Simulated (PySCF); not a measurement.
Gas-phase reaction: C₃H₄ (propyne) + CH₃OCH₃ = HCHO (formaldehyde) + C₄H₈ (1-butene)

Energies from PySCF (xtb for GFN2), thermal terms from the rigid-rotor harmonic-oscillator model, ideal gas at 1 bar. 'Table' is the NASA 1993 thermochemical table (part measured, part estimated). † marks an energy on the PBE0/def2-TZVP geometry and frequencies; other levels use their own. CCSD(T) freezes the core. All species are closed-shell singlets. CCSD(T) isn't extrapolated to the basis-set limit.

Levels: a) LDA/def2-TZVP†; b) PBE/def2-SVP; c) CCSD(T)/def2-SVP†; d) GFN2-xTB.

Q: Order the levels by the distance of their ΔH°(298 K) from the table for this reaction, closest first.

A: a (+3 kJ), b (-12 kJ), c (-20 kJ), d (+86 kJ)

The table gives -110 kJ. The order holds for this reaction alone, and for the 1993 entries, some of which have been revised since.
